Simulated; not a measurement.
Born–Oppenheimer molecular dynamics of BH7NP (10 atoms, charge 0, multiplicity 1). It starts at the highest image of a converged band. Of that band: Neighbouring images differ by up to 1.4 eV, so the band resolves the path poorly. A vibrational analysis at the climbing image gives one clearly imaginary mode, 1244i cm⁻¹: a first-order saddle point.

Theory: RKS PBE/def2-SVP.

```json
{
  "ensemble": "NVE (velocity Verlet)",
  "time step": "0.5 fs",
  "steps asked": "200",
  "starting velocities drawn for": "100 K",
  "seed": "4738"
}
```

First frame:

```xyz
10
Properties=species:S:1:pos:R:3
B 0.047 -0.612 0.412
N 1.134 0.428 0.758
H 0.418 -1.576 -0.226
H -0.837 -0.719 1.239
H 0.234 0.823 -0.209
P -1.079 0.699 -1.302
H 2.095 0.274 0.444
H 1.090 0.914 1.657
H -0.860 -0.440 -2.138
H -2.244 0.208 -0.635
```

Task: What does the run give?

Result: The run went to its last step.

```json
{
 "steps done": "200",
 "time covered": "100 fs",
 "mean temperature over the second half": "811 K",
 "spread of the potential energy over the second half": "28.0 meV per atom",
 "mean potential energy of the second half above the start": "-73.6 meV per atom"
}
```

The conserved energy stayed within 0.27 meV per atom of its start (net change -0.037 meV per atom), so the integration is sound. The kinetic energy rose, since the run started high on the potential surface and went downhill. A run of 0.1 ps of so small a system gives no equilibrium averages. The orbitals stay closed-shell, which can raise the energy where a bond breaks towards radicals; this wasn't checked here.

Task: What happens to the structure?

Result: Between its relaxed ends the band would form B1–P6, N2–H5 and break H5–P6. These pairs go: B1–P6 2.43 → 1.96 Å, N2–H5 1.38 → 1.01 Å, H5–P6 1.71 → 3.08 Å. In the last frame they stand as after the step (other bonds may differ from the relaxed reactants and products). These pairs come and go: their bonding changes 5 times, last at 84 of 100 fs, so the outcome isn't settled. It ends as one piece, BH7NP. Pairs count as bonded within 1.25 times the sum of covalent radii (0.12 Å more for H–H). The details hang on the random start.

Task: How do temperature and energy run in time?

Result: 
| time (fs) | T (K) | potential energy less start (eV) | conserved less start (meV/atom) |
| --- | --- | --- | --- |
| 0 | 100 | 0.000 | 0.00 |
| 5 | 65 | 0.036 | 0.02 |
| 10 | 75 | 0.027 | 0.03 |
| 15 | 308 | -0.215 | 0.03 |
| 20 | 747 | -0.670 | -0.10 |
| 25 | 854 | -0.779 | 0.03 |
| 30 | 1102 | -1.037 | -0.02 |
| 35 | 934 | -0.862 | 0.02 |
| 40 | 692 | -0.612 | -0.06 |
| 45 | 360 | -0.269 | 0.04 |
| 50 | 604 | -0.523 | -0.09 |
| 55 | 867 | -0.793 | 0.02 |
| 60 | 1359 | -1.303 | -0.15 |
| 65 | 825 | -0.749 | 0.02 |
| 70 | 402 | -0.312 | 0.02 |
| 75 | 642 | -0.561 | -0.05 |
| 80 | 579 | -0.496 | -0.04 |
| 85 | 543 | -0.458 | 0.01 |
| 90 | 908 | -0.836 | -0.05 |
| 95 | 1122 | -1.058 | -0.09 |
| 100 | 727 | -0.648 | -0.04 |

Run time: 2.2 min on 2 threads of AMD EPYC 9R14 (Zen 4), with other jobs on the host, peak memory 0.13 GiB.
